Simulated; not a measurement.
# C3H4S: rigid torsion scan in Python

The task is a rigid torsion scan, for C3H4S.

All numbers are computed with an electronic-structure code through its Python package. Level of theory: r2SCAN0/def2-SVP.

## Step 1: The system

Bond lengths: S1–C2 1.634 Å, C2–C3 1.303 Å, C2–C4 1.422 Å, C3–C4 1.353 Å, S1–H5 1.379 Å, C3–H6 1.102 Å, C4–H7 1.066 Å, C4–H8 1.104 Å. Angles: S1–C2–C3 122.1°, S1–C2–C4 132.5°, C3–C2–C4 59.4°, C2–S1–H5 99.7°, C2–C3–C4 64.7°, C2–C3–H6 125.6°, C4–C3–H6 137.2°, C2–C4–C3 55.9°, C2–C4–H7 119.0°, C2–C4–H8 114.5°, C3–C4–H7 122.5°, C3–C4–H8 115.8°, H7–C4–H8 115.7°.

The script holds or builds the structure itself.

## Step 2: The code

The input, run_torsion.py:

```python
# -*- coding: utf-8 -*-
"""Energy of C3H4S as one group turns about a bond."""

import logging
import sys

import dft as az
from ase import Atoms

logging.basicConfig(stream=sys.stdout, format="%(levelname)s %(message)s")
log = logging.getLogger("c3h4s")
log.setLevel(logging.INFO)

atoms = Atoms(["S", "C", "C", "C", "H", "H", "H", "H"], positions=[
    [-0.92, 1.5233, -0.2437],
    [0.0999, 0.2609, -0.437],
    [0.9199, -0.1168, 0.5024],
    [0.0782, -1.0748, 0.0498],
    [-0.808, 2.1053, -1.4887],
    [1.1019, 0.4181, 1.448],
    [0.3996, -1.8636, -0.5907],
    [-0.7795, -1.3095, 0.7041],
])

# start the scan from a relaxed geometry
first = (
    az.Crystal.molecule_from_ase(atoms).calculation()
    .basis(gaussian="def2-SVP")
    .functional("r2scan0")
    .relax(force_tolerance=0.02, max_steps=80)
)
atoms.positions = first.run(threads=1, pin="off").report["positions_ang"]

start = atoms.get_dihedral(2, 1, 0, 4)
energies = {}
for turn in range(0, 360, 40):
    turned = atoms.copy()
    turned.set_dihedral(2, 1, 0, 4, start + turn, indices=[0, 4])
    calculation = az.Crystal.molecule_from_ase(turned).calculation()
    calculation = calculation.basis(gaussian="def2-SVP").functional("r2scan0")
    energies[round((start + turn) % 360)] = calculation.run(threads=1, pin="off").report["free_energy_ev"]
floor = min(energies.values())
log.info("dihedral C2-C1-S0-H4 (deg)   E - E(min) (kcal/mol)")
for angle, e in sorted(energies.items()):
    log.info(f"{angle:8d} {23.060548 * (e - floor):14.3f}  " + "#" * int(30 * (e - floor) / max(max(energies.values()) - floor, 1e-9)))
```

## Step 3: Launch

Command:

```bash
python run_torsion.py
```

The log of the run:

```text
INFO dihedral C2-C1-S0-H4 (deg)   E - E(min) (kcal/mol)
INFO       20          0.980  #####
INFO       60          5.091  ##########################
INFO      100          5.855  ##############################
INFO      140          2.000  ##########
INFO      180          0.000
INFO      220          1.961  ##########
INFO      260          5.827  #############################
INFO      300          5.139  ##########################
INFO      340          1.018  #####
```

Run time: 85 s. Hardware: 1 thread of Arm Neoverse V1, shared host; peak memory 0.24 GiB.

## Step 4: How the relaxation of run 0 went

Relaxation path:

| step | energy from step 1 (eV) | largest force component (eV/Å) |
| --- | --- | --- |
| 1 | 0.0000 | 5.7011 |
| 2 | -0.9162 | 2.0907 |
| 3 | -1.3083 | 1.5918 |
| 4 | -1.5086 | 1.2206 |
| 5 | -1.6147 | 1.0620 |
| 6 | -1.7004 | 1.1494 |
| 7 | -1.7395 | 0.4853 |
| 8 | -1.7538 | 0.1320 |
| 9 | -1.7558 | 0.0800 |
| 10 | -1.7561 | 0.0406 |
| 11 | -1.7562 | 0.0085 |

Step 1 is the start.

Before: Bond lengths: S1–C2 1.634 Å, C2–C3 1.303 Å, C2–C4 1.422 Å, C3–C4 1.353 Å, S1–H5 1.379 Å, C3–H6 1.102 Å, C4–H7 1.066 Å, C4–H8 1.104 Å. Angles: S1–C2–C3 122.1°, S1–C2–C4 132.5°, C3–C2–C4 59.4°, C2–S1–H5 99.7°, C2–C3–C4 64.7°, C2–C3–H6 125.6°, C4–C3–H6 137.2°, C2–C4–C3 55.9°, C2–C4–H7 119.0°, C2–C4–H8 114.5°, C3–C4–H7 122.5°, C3–C4–H8 115.8°, H7–C4–H8 115.7°.

After: Bond lengths: S1–C2 1.714 Å, C2–C3 1.297 Å, C2–C4 1.492 Å, C3–C4 1.498 Å, S1–H5 1.344 Å, C3–H6 1.081 Å, C4–H7 1.099 Å, C4–H8 1.099 Å. Angles: S1–C2–C3 149.7°, S1–C2–C4 145.8°, C3–C2–C4 64.6°, C2–S1–H5 96.2°, C2–C3–C4 64.0°, C2–C3–H6 150.4°, C4–C3–H6 145.6°, C2–C4–C3 51.4°, C2–C4–H7 119.3°, C2–C4–H8 119.3°, C3–C4–H7 120.1°, C3–C4–H8 120.2°, H7–C4–H8 113.2°.

Run 0 is this relaxation; the runs after it count from 1.

## Step 5: Run by run

From the records of these 9 runs:

```
run  turn (°)  energy from run 1 (eV)  SCF cycles  CPU time (s)
  1         0                  0.0000          15           3.5
  2        40                  0.0850          16           3.5
  3        80                  0.2527          16           3.5
  4       120                  0.2228          16           3.5
  5       160                  0.0441          15           3.5
  6       200                  0.0425          15           3.5
  7       240                  0.2208          16           3.6
  8       280                  0.2539          16           3.6
  9       320                  0.0867          16           3.6
```

## Step 6: Summary of results

| quantity | value |
| --- | --- |
| runs compared | 9 |
| range of energy | 0.254 eV |
| lowest point, turn (°) | 0 |

In words: The lowest point lies at a turn of 0°, the highest 0.254 eV (24.5 kJ/mol) above it at 280°. The grid can miss the true lowest and highest points, and the rest of the molecule is held rigid. Run 0: After 10 moves the largest shift is 0.893 Å, of atom 5 (H). So large a move can change the bonding: the results belong to the relaxed structure. The scan is rigid and the energies are electronic, in a modest basis. With rigid groups the curve can differ much from the relaxed path, the start wasn't checked as a minimum of this torsion, and equivalent turns needn't return to the same energy.
